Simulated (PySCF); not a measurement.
Match each property card to its molecule.

Structures:
1. `C=CS(=O)(=O)O`
2. `Clc1ccsc1`
3. `CC(N)=O`
4. `CC(C)(C)C(N)=O`
5. `C=C=CBr`

Card P (geometry PBE0-D3(BJ)/def2-SVP):
- Rotational constants A, B, C: 4.702, 2.605, 2.539 GHz
- Dipole moment (PBE0/pcSseg-1): 4.47 D
- HOMO energy (PBE0/pcSseg-1): -8.88 eV
- Point group: C1
- 13C chemical shifts (computed TMS as zero) by class (GIAO PBE0/pcSseg-1): 145.4 (1 C), 135.0 (1 C) ppm

Card Q (geometry PBE0-D3(BJ)/def2-SVP):
- Rotational constants A, B, C: 28.329, 1.996, 1.889 GHz
- Largest of the computed one-bond spin–spin couplings (means over like bonds) (B3LYP/pcJ-1 (pcSseg-1 on Br)): 13C–1H +220.1, 13C–1H +182.3 (×2), 13C–13C +131.5, 13C–13C +118.9 Hz
- HOMO energy (PBE0/pcSseg-1): -7.27 eV
- Dipole moment (PBE0/pcSseg-1): 1.62 D
- Isotropic shieldings of nuclei other than C and H, by class (GIAO PBE0/pcSseg-1): 2153 (1 Br) ppm

Card R (geometry PBE0-D3(BJ)/def2-SVP):
- Rotational constants A, B, C: 10.889, 9.315, 5.182 GHz
- Largest of the computed one-bond spin–spin couplings (means over like bonds) (B3LYP/pcJ-1): 13C–1H +134.6 (×3), 15N–1H -95.5, 15N–1H -94.9, 13C–13C +55.1, 17O–13C +26.5, 15N–13C -16.4 Hz
- Dipole moment (PBE0/pcSseg-1): 3.88 D
- Isotropic shieldings of nuclei other than C and H, by class (GIAO PBE0/pcSseg-1): 147 (1 N), -91 (1 O) ppm

Card S (geometry PBE0-D3(BJ)/def2-SVP):
* Rotational constants A, B, C: 3.285, 2.368, 1.974 GHz
* Isotropic shieldings of nuclei other than C and H, by class (GIAO PBE0/pcSseg-1): 157 (1 N), -88 (1 O) ppm
* Largest of the computed one-bond spin–spin couplings (means over like bonds) (B3LYP/pcJ-1, spin–dipole term left out for some pairs): 13C–1H +133.7 (×9), 15N–1H -96.3, 15N–1H -94.9, 13C–13C +49.5, 13C–13C +36.0 (×3), 17O–13C +29.7, 15N–13C -15.8 Hz
* Point group: C1

Card T (geometry PBE0-D3(BJ)/def2-SVP):
- Rotational constants A, B, C: 7.144, 1.505, 1.243 GHz
- Point group: Cs
- Isotropic shieldings of nuclei other than C and H, by class (GIAO PBE0/pcSseg-1): 278 (1 S), 758 (1 Cl) ppm
- HOMO energy (PBE0/pcSseg-1): -7.03 eV
- Dipole moment (PBE0/pcSseg-1): 1.35 D

All species are isolated and taken at one optimised geometry, non-relativistic unless stated. Electronic properties by PySCF. NMR classes are plain means over equivalent atoms (diastereotopic ones count apart unless rotation or inversion swaps them), as if these changed places fast.

Task: Which card belongs to which structure?

Result: P = 1, Q = 5, R = 3, S = 4, T = 2. What ties each card to its structure:
- 1 (card P), C2H4O3S, monoisotopic mass 108.0 u, 6 heavy atoms: 2 C in 2 classes; the least shielded carbon (145.4 ppm) is an alkene CH carbon; an asymmetric top with C = 2.539 GHz; dipole 4.47 D.
- 2 (card T), C4H3ClS, monoisotopic mass 118.0 u, 6 heavy atoms: an asymmetric top with C = 1.243 GHz, the lowest such constant on the cards; dipole 1.35 D.
- 3 (card R), C2H5NO, monoisotopic mass 59.0 u, 4 heavy atoms: an asymmetric top with C = 5.182 GHz, the highest such constant on the cards; dipole 3.88 D.
- 4 (card S), C5H11NO, monoisotopic mass 101.1 u, 7 heavy atoms: an asymmetric top with C = 1.974 GHz.
- 5 (card Q), C3H3Br, monoisotopic mass 117.9 u, 4 heavy atoms: an asymmetric top with C = 1.889 GHz; dipole 1.62 D.

Cost: 13 timed runs behind this (inputs of 7 to 18 atoms) needed 3.9 to 66 s of wall time each (median 14 s), on one thread of Intel Xeon at 2.3 GHz (where recorded). Of these: PBE0/pcSseg-1 NMR shielding (5 runs, 7 to 18 atoms), 3.9 to 23 s each; PBE0-D3(BJ)/def2-SVP geometry optimisation (5 runs, 7 to 18 atoms), 7.8 to 66 s each; B3LYP/pcJ-1 indirect spin-spin coupling (2 runs, 9 to 18 atoms), 9.2 to 52 s each. The times give a sense of scale, and aren't a controlled comparison. Some hosts were shared with other jobs.
